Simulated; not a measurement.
Stretching the C1–F2 bond in CF (multiplicity 2 held). Energies count from the point at 1.275 Å.


| level | energy at R = 5.102 Å (eV) | cost |
|---|---|---|
| RO-HF/cc-pVTZ | 10.300 | - |
| U-HF/cc-pVTZ | 3.474 | - |
| U-PBE/cc-pVTZ | 6.067 | ×1 |
| RO-r2SCAN/cc-pVTZ | 7.502 | - |
| U-r2SCAN/cc-pVTZ | 5.789 | ×20 |
| RO-B3LYP/cc-pVTZ | 7.823 | - |
| U-B3LYP/cc-pVTZ | 5.802 | ×0.7 |
| RO-wB97X-V/cc-pVTZ | 9.421 | - |
| U-wB97X-V/cc-pVTZ | 5.869 | ×2 |
| RO-MP2/cc-pVTZ | 6.807 | - |
| U-CCSD/cc-pVTZ | 5.333 | - |
| SC-NEVPT2 on CASSCF(11,8)/cc-pVTZ | 5.471 | - |
| FIC-NEVPT4(SD) on CASSCF(11,8)/cc-pVTZ | 5.416 | - |
| FIC-MRCISD+Q on CASSCF(11,8)/cc-pVTZ | 5.449 | - |

The rows run from 3.474 (U-HF/cc-pVTZ) to 10.300 eV (RO-HF/cc-pVTZ). The 4 U-functionals in cc-pVTZ without D3 or D4 span 0.278, from U-r2SCAN to U-PBE.

R- and RO- levels are restricted; in cc, def2 and unpolarised 6-31G sets they are followed outwards from rest. Unrestricted levels (U-) break spin symmetry where that is lower. Active spaces are followed from rest. Levels need not reach the same state.

Frozen-core correlation.

Doubts at one or more of the structures used: a restricted determinant that unrestricted orbitals would lower (RO-HF/cc-pVTZ, RO-r2SCAN/cc-pVTZ, RO-B3LYP/cc-pVTZ, RO-wB97X-V/cc-pVTZ, RO-MP2/cc-pVTZ); a spin-contaminated determinant (U-HF/cc-pVTZ, U-PBE/cc-pVTZ, U-r2SCAN/cc-pVTZ, U-B3LYP/cc-pVTZ, U-wB97X-V/cc-pVTZ, U-CCSD/cc-pVTZ).

The values were computed with an electronic-structure code (Gaussian orbitals). Each number belongs to the level named beside it.

Costs are rough ratios of core time to U-PBE/cc-pVTZ (about 8 s over the structures, on one shared machine); a dash marks a level with no comparable run of its own.

The program is an electronic-structure code.
